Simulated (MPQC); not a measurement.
# BNH2F (SMILES N[B]F) at 5 levels

We compute a comparison of 5 runs (UHF/STO-3G, UHF/3-21G, UHF/def2-SVP, UHF/def2-TZVP, UPBE0/def2-SVP) of BNH2F. 

Program for the calculation: MPQC 2.3.1.

## Step 1: The structure to begin with

BNH2F has 5 atoms, charge 0, and is taken as a doublet. As SMILES, `N[B]F`. Geometry: relaxed at PBE0-D4/def2-TZVP. This is one conformer, not always the lowest.

Bond lengths: N1–B2 1.384 Å, B2–F3 1.324 Å, N1–H4 1.003 Å, N1–H5 1.010 Å. Angles: N1–B2–F3 122.6°, B2–N1–H4 122.5°, B2–N1–H5 122.8°, H4–N1–H5 114.7°.

## Step 2: Energy and gradient at UHF/STO-3G (run 1)

Input file run.in:

```
% BFH2N
molecule<Molecule>: (
    symmetry = c1
    unit = bohr
    { atoms geometry } = {
        N  [ -0.59564167     0.53781606    -0.56370530 ]
        B  [ 0.48528167    -1.70963522     0.22544433 ]
        F  [ 2.24216005    -1.80865687     2.00424353 ]
        H  [ -1.92676476     0.60849181    -1.91240284 ]
        H  [ -0.11054898     2.23308936     0.16799665 ]
    }
)
basis<GaussianBasisSet>: (
    name = "STO-3G"
    molecule = $:molecule
    basisdir = "."
    puream = yes
)
mpqc: (
    checkpoint = no
    savestate = no
    restart = no
    do_energy = yes
    do_gradient = yes
    optimize = no
    mole<UHF>: (
        molecule = $:molecule
        basis = $:basis
        total_charge = 0
        multiplicity = 2
        memory = 1000000000
        print_evals = yes
        print_npa = yes
        maxiter = 120
        value_accuracy = 1e-08
        guess_wavefunction<UHF>: (
            molecule = $:molecule
            total_charge = 0
            multiplicity = 2
            memory = 1000000000
            value_accuracy = 1e-3
            basis<GaussianBasisSet>: (
                name = "STO-2G"
                molecule = $:molecule
            )
        )
    )
)
```

The basis set STO-3G is read from a file made from the Basis Set Exchange's data (not shown).

Launch:

```
mpqc run.in > run.out
```

The log of the run:

```text
MPQC: Massively Parallel Quantum Chemistry
[...]
      USCF::init: total charge = 0
[...]
      iter     1 energy = -171.3149295303 delta = 4.62547e-01
[...]
  <S^2>      = 0.754687
  total scf energy = -177.3253847000
[...]
Value of the MolecularEnergy: -177.3253847000
  Gradient of the MolecularEnergy:
      1   -0.0098109612
      2    0.0070089256
      3   -0.0090328561
      4   -0.0104574141
      5    0.0124149719
      6   -0.0089321183
      7    0.0091698209
      8   -0.0032660020
      9    0.0088964283
     10    0.0097472316
     11   -0.0047638854
     12    0.0092789587
[...]
      symmetry = c1
[...]
      nbasis = 17
[...]
    nalpha = 12
    nbeta = 11
[...]
```

It took 0.18 s on 1 thread of Arm Neoverse V1, shared host.

## Step 3: Energy and forces at UHF/3-21G (run 2)

Input file run.in:

```
molecule<Molecule>: (
  symmetry = c1
  unit = angstrom
  { atoms geometry } = {
    N  [ -0.315200 0.284600 -0.298300 ]
    B  [ 0.256800 -0.904700 0.119300 ]
    F  [ 1.186500 -0.957100 1.060600 ]
    H  [ -1.019600 0.322000 -1.012000 ]
    H  [ -0.058500 1.181700 0.088900 ]
  }
)
basis<GaussianBasisSet>: (
  name = "3-21G"
  molecule = $:molecule
  basisdir = "."
  puream = yes
)
mpqc: (
  checkpoint = no
  savestate = no
  restart = no
  do_energy = yes
  do_gradient = yes
  optimize = no
  mole<UHF>: (
    molecule = $:molecule
    basis = $:basis
    total_charge = 0
    multiplicity = 2
    memory = 1000000000
    print_evals = yes
    print_npa = yes
    maxiter = 120
    value_accuracy = 1e-08
    guess_wavefunction<UHF>: (
      molecule = $:molecule
      total_charge = 0
      multiplicity = 2
      memory = 1000000000
      value_accuracy = 1e-3
      basis<GaussianBasisSet>: (
        name = "3-21G"
        molecule = $:molecule
      )
    )
  )
)
```

The basis set 3-21G is read from a file made from the Basis Set Exchange's data (not shown).

Launch:

```
mpqc run.in > run.out
```

The log of the run:

```text
MPQC: Massively Parallel Quantum Chemistry
[...]
      USCF::init: total charge = 0
[...]
      iter     1 energy = -176.4277706912 delta = 1.96022e-01
[...]
  <S^2>      = 0.754581
  total scf energy = -178.8073149719
[...]
Value of the MolecularEnergy: -178.8073149719
  Gradient of the MolecularEnergy:
      1    0.0082214696
      2   -0.0175358719
      3    0.0059467806
      4    0.0144310918
      5    0.0103357080
      6    0.0161710273
      7   -0.0209631517
      8    0.0022239855
      9   -0.0210827261
     10   -0.0035432918
     11    0.0001368668
     12   -0.0036021833
[...]
      symmetry = c1
[...]
      nbasis = 31
[...]
    nalpha = 12
    nbeta = 11
[...]
```

Wall time 0.68 s (1 thread of Arm Neoverse V1, shared host).

Runs 3 to 4 aren't shown in full; the table further down has their settings and results.

## Step 4: Energy and gradient at UPBE0/def2-SVP (run 5)

Input file mol.in:

```
% BFH2N
molecule<Molecule>: (
   symmetry = c1
   unit = angstrom
   { atoms geometry } = {
      N  [ -0.315200     0.284600    -0.298300 ]
      B  [ 0.256800    -0.904700     0.119300 ]
      F  [ 1.186500    -0.957100     1.060600 ]
      H  [ -1.019600     0.322000    -1.012000 ]
      H  [ -0.058500     1.181700     0.088900 ]
   }
)
basis<GaussianBasisSet>: (
   name = "def2-SVP"
   molecule = $:molecule
   basisdir = "."
   puream = yes
)
mpqc: (
   checkpoint = no
   savestate = no
   restart = no
   do_energy = yes
   do_gradient = yes
   optimize = no
   mole<UKS>: (
      molecule = $:molecule
      basis = $:basis
      total_charge = 0
      multiplicity = 2
      memory = 1000000000
      print_evals = yes
      print_npa = yes
      maxiter = 120
      value_accuracy = 1e-08
      functional<SumDenFunctional>: (
         a0 = 0.25
         coefs = [ 0.75 1 ]
         funcs: [ <PBEXFunctional>: () <PBECFunctional>: () ]
      )
      integrator<RadialAngularIntegrator>: ( grid = xfine )
      guess_wavefunction<UHF>: (
         molecule = $:molecule
         total_charge = 0
         multiplicity = 2
         memory = 1000000000
         value_accuracy = 1e-3
         basis<GaussianBasisSet>: (
            name = "STO-3G"
            molecule = $:molecule
         )
      )
   )
)
```

The basis set def2-SVP is read from a file made from the Basis Set Exchange's data (not shown).

Launch:

```
mpqc mol.in > mol.out
```

The log of the run:

```text
MPQC: Massively Parallel Quantum Chemistry
[...]
      USCF::init: total charge = 0
[...]
      iter     1 energy = -176.6151918369 delta = 4.63095e-01
[...]
  Integrated electron density error = 0.002595320957
  iter     1 energy = -180.0504540244 delta = 1.32180e-01
  Integrated electron density error = 0.001929945409
  iter     2 energy = -180.2662199985 delta = 2.66337e-02
[...]
  Integrated electron density error = 0.000000076345
  iter    21 energy = -180.3419575357 delta = 6.21809e-08
  Integrated electron density error = 0.000000076345
  iter    22 energy = -180.3419575357 delta = 2.75502e-08
  Integrated electron density error = 0.000000076345
  iter    23 energy = -180.3419575357 delta = 1.55513e-08
[...]
  <S^2>      = 0.752748
  total scf energy = -180.3419575357
[...]
  Integrated electron density error = 0.000000075235
  Total Gradient:
[...]
Value of the MolecularEnergy: -180.3419575357
  Gradient of the MolecularEnergy:
      1   -0.0013612610
      2    0.0027368195
      3   -0.0010037183
      4   -0.0006916532
      5    0.0022638595
      6   -0.0003850859
      7   -0.0006543837
      8    0.0000634793
      9   -0.0006653992
     10    0.0042286236
     11   -0.0003400358
     12    0.0042648567
[...]
        symmetry = c1
[...]
        nbasis = 52
[...]
      nalpha = 12
      nbeta = 11
[...]
```

Wall time 42 s (1 thread of Arm Neoverse V1, shared host); peak memory 0.17 GiB.

## Step 5: All runs side by side

| run | level | starting guess | integration grid | energy (Eh) | ⟨S²⟩ | largest force (eV/Å) | wall time |
| --- | --- | --- | --- | --- | --- | --- | --- |
| 1 | UHF/STO-3G | STO-2G | – | -177.325385 | 0.755 | 0.953 | 0.18 s |
| 2 | UHF/3-21G | 3-21G | – | -178.807315 | 0.755 | 1.533 | 0.68 s |
| 3 | UHF/def2-SVP | STO-3G | – | -179.640136 | 0.754 | 0.423 | 3.3 s |
| 4 | UHF/def2-TZVP | MINI (Huzinaga) | – | -179.860685 | 0.754 | 0.708 | 41 s |
| 5 | UPBE0/def2-SVP | STO-3G | xfine | -180.341958 | 0.753 | 0.309 | 42 s |

## Step 6: Results

```
                       quantity          value
            run 5: total energy  -180.34196 Eh
                    run 5: ⟨S²⟩          0.753
run 5: largest force on an atom     0.309 eV/Å
```

In words: In run 1 the basis is minimal, so the values are rough. All runs together took 87 s, the longest 42 s.
